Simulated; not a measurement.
Isolated molecules relaxed with PBE0-D4/def2-TZVP; ΔE leaves out vibrations. CCSD(T)/CBS is the MP2 limit (def2-TZVPP, def2-QZVPP) plus CCSD(T) − MP2 in def2-TZVPP, frozen cores. Functionals use def2-TZVPP. B3LYP here is the variant with VWN-RPA as its local correlation; programs differ in this. Each species was taken in one conformer, which may not be the lowest.

`CC(F)C=N` + CH₃NH₂ → `CNC=N` + `CCF`  (substitution at a C–C bond)

```json
{"level": "B3LYP", "ΔE (eV)": "-0.34"}
{"level": "SCS-MP2/def2-TZVPP", "ΔE (eV)": "-0.23"}
```

**Question.** What does CCSD(T)/CBS give? (Best estimate.)

**Answer.** The calculation gave: -0.21 eV. The listed levels differ from it by -0.13, -0.02 eV.

Largest T1 diagnostic among the species: 0.013.

From PBE to PBE0 (25 % exact exchange), in def2-TZVPP and without D4, ΔE moves by +0.03 eV.

CCSD(T)/CBS has its own doubt, a few kJ/mol and more with outer-core shells, so smaller differences from it don't rank the levels.

Wall-clock times of runs on species here: CCSD(T)/def2-TZVPP single point (4 runs), 7 s to 2.6 min each. They ran on 2 to 4 threads of Arm Neoverse V1 or Arm Neoverse V2 (where recorded). Some shared hosts; development build.
